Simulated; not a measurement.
Zero-point energy: HF/STO-3G against CCSD(T) for 12 period-3 main-group species (kcal/mol; each level at its own relaxed geometries; where no basis is named, def2-TZVP; correlated levels with the program's default frozen cores; DFT functionals carry a dispersion term only where D3 is named; B3LYP without a tag has the VWN-RPA local term).

| species | quantity | HF/STO-3G |
|---|---|---|
| disulfane, singlet | harmonic zero-point energy | 14.00 |
| [BClH]+, singlet | harmonic zero-point energy | 8.40 |
| [PH4]+, singlet | harmonic zero-point energy | 26.33 |
| PH5, singlet | harmonic zero-point energy | 34.92 |
| [HOSi]+, singlet | harmonic zero-point energy | 9.50 |
| [AlH2]+, singlet | harmonic zero-point energy | 9.89 |
| [AlHF]+, singlet | harmonic zero-point energy | 6.80 |
| [H3Si]+, singlet | harmonic zero-point energy | 16.69 |
| F2Si, singlet | harmonic zero-point energy | 3.46 |
| SiH4, singlet | harmonic zero-point energy | 25.29 |
| SH2, singlet | harmonic zero-point energy | 11.73 |
| PH3, singlet | harmonic zero-point energy | 19.63 |

Problem. Predict the sign and size of the difference between HF/STO-3G and CCSD(T) for these rows.

Solution. Over these rows HF/STO-3G lies above CCSD(T) in 12 and below it in 0. Mean signed difference +2.95 kcal/mol (median +2.44), mean absolute 2.95 kcal/mol. Range: +0.46 (F2Si, singlet) to +7.98 (PH5, singlet); the mean absolute value is 23.4 % of the mean CCSD(T) value. Mean absolute difference of the other levels: B3LYP/6-31G* 0.09. Closest to frozen-core CCSD(T)/def2-TZVP on these rows: B3LYP/6-31G* (levels within 20 % of the best count alike).

```json
[
 {"species": "disulfane, singlet", "quantity": "harmonic zero-point energy", "HF/STO-3G": "14.00", "B3LYP/6-31G*": "11.46", "CCSD(T)": "11.59", "HF/STO-3G − CCSD(T)": "+2.41"},
 {"species": "[BClH]+, singlet", "quantity": "harmonic zero-point energy", "HF/STO-3G": "8.40", "B3LYP/6-31G*": "7.70", "CCSD(T)": "7.74", "HF/STO-3G − CCSD(T)": "+0.66"},
 {"species": "[PH4]+, singlet", "quantity": "harmonic zero-point energy", "HF/STO-3G": "26.33", "B3LYP/6-31G*": "22.40", "CCSD(T)": "22.25", "HF/STO-3G − CCSD(T)": "+4.07"},
 {"species": "PH5, singlet", "quantity": "harmonic zero-point energy", "HF/STO-3G": "34.92", "B3LYP/6-31G*": "26.54", "CCSD(T)": "26.94", "HF/STO-3G − CCSD(T)": "+7.98"},
 {"species": "[HOSi]+, singlet", "quantity": "harmonic zero-point energy", "HF/STO-3G": "9.50", "B3LYP/6-31G*": "8.11", "CCSD(T)": "8.21", "HF/STO-3G − CCSD(T)": "+1.29"},
 {"species": "[AlH2]+, singlet", "quantity": "harmonic zero-point energy", "HF/STO-3G": "9.89", "B3LYP/6-31G*": "7.50", "CCSD(T)": "7.41", "HF/STO-3G − CCSD(T)": "+2.47"},
 {"species": "[AlHF]+, singlet", "quantity": "harmonic zero-point energy", "HF/STO-3G": "6.80", "B3LYP/6-31G*": "5.47", "CCSD(T)": "5.46", "HF/STO-3G − CCSD(T)": "+1.34"},
 {"species": "[H3Si]+, singlet", "quantity": "harmonic zero-point energy", "HF/STO-3G": "16.69", "B3LYP/6-31G*": "14.02", "CCSD(T)": "14.05", "HF/STO-3G − CCSD(T)": "+2.64"},
 {"species": "F2Si, singlet", "quantity": "harmonic zero-point energy", "HF/STO-3G": "3.46", "B3LYP/6-31G*": "2.99", "CCSD(T)": "3.00", "HF/STO-3G − CCSD(T)": "+0.46"},
 {"species": "SiH4, singlet", "quantity": "harmonic zero-point energy", "HF/STO-3G": "25.29", "B3LYP/6-31G*": "19.66", "CCSD(T)": "19.77", "HF/STO-3G − CCSD(T)": "+5.51"},
 {"species": "SH2, singlet", "quantity": "harmonic zero-point energy", "HF/STO-3G": "11.73", "B3LYP/6-31G*": "9.50", "CCSD(T)": "9.54", "HF/STO-3G − CCSD(T)": "+2.19"},
 {"species": "PH3, singlet", "quantity": "harmonic zero-point energy", "HF/STO-3G": "19.63", "B3LYP/6-31G*": "15.21", "CCSD(T)": "15.21", "HF/STO-3G − CCSD(T)": "+4.42"}
]
```

CCSD(T) is a level with limits of its own, so these are differences from it and not errors. How the rows were picked: each rests on the lowest structure that CCSD(T) found for a species, here main-group singlets alone, and only if it has the bonds drawn (isomer and cluster sets apart). 25 such values of this class stand on points that pass the checks (modes over 15 cm⁻¹, clear bonding, no singlet with degenerate open orbitals and, where defined, T1 under 0.022 for singlets or 0.03 for open shells and <S²> within 0.1 of the pure value); d metals and atoms beyond krypton are not taken. For 17 of them HF/STO-3G reaches like points (same bonds, angles within 12°, torsions within 30°, angle sums at three-coordinate atoms within 8°) that pass too; the other 8 are left out, so the spread may be understated. These 12, one a species, are a random draw from those not tabulated elsewhere. Differences are taken before rounding.

F2Si, singlet: The log notes that the restricted HF determinant, a minimum among restricted ones, is lowered by spin polarisation, as is common in HF with low-lying triplets, stretched bonds or diradicals.
